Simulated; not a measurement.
The input, for the program:

```yaml
crystal:
  periodic: [false, false, false]
  atoms:
    - {symbol: Al, position_ang: [-0.075561, 0.043982, 0.780641]}
    - {symbol: C, position_ang: [0.033843, -0.074052, -1.457524]}
    - {symbol: H, position_ang: [0.785360, 1.318208, 0.170521]}
    - {symbol: H, position_ang: [0.792780, -1.184102, 1.332093]}
    - {symbol: H, position_ang: [-0.461553, -1.044708, -1.377941]}
    - {symbol: H, position_ang: [-0.564953, 0.725006, -1.876418]}
    - {symbol: H, position_ang: [1.067775, -0.109341, -1.777245]}
basis:
  gaussian: {orbitals: cc-pVDZ}
magnetization: {spin_polarized: false, initial_magnetization: 2}
correlation: {active_space: {window: {electrons: 4, orbitals: 4}, states: [{multiplicity: 3, irrep: 12, weights: [1]}]}}
scf: {lower_state_search: off}
```

```sh
$ dft run in.yaml --threads 1 --pin off --events-out ev --progress --plain --max-ram 2393MiB
```

**Question.** How does this run end?

**Answer.** Stopped by an error. The input was made wrong on purpose (irrep not in the group), so the run isn't a sound calculation of what was asked.
```
these checks for a lower state are left out or cut short: stability, starts, cluster_reference, orbital_swaps, neighbouring_geometries, increment
1106 factors; integrals over basis functions are off by at most 2.1e-7 eV
mean field evaluation 1: about -7687.5975 eV, gradient 1.6e1 eV
mean field evaluation 2: about -7687.6403 eV, gradient 1.6e1 eV
mean field evaluation 4: about -7689.0686 eV, gradient 2.3e0 eV
mean field evaluation 8: about -7689.1594 eV, gradient 3.7e-1 eV
mean field -7689.16456929 eV, -282.5715860184 hartree, gradient 6.3e-6 eV, S^2 2.000000; 0 other end points of the search recorded, 0 dependent functions left out
reference -7689.16456929 eV, -282.5715860184 hartree; 13, 11 occupied and 44, 46 virtual orbitals, 1106 factors
Error: the irrep 12 is not accepted for these orbitals, which take A, or 1 to 1
```

Timing: the run behind this (7 atoms in its input) lasted 0.67 s of wall time on one thread of AMD EPYC 7B13. The host was shared with other jobs. The program was a development build.
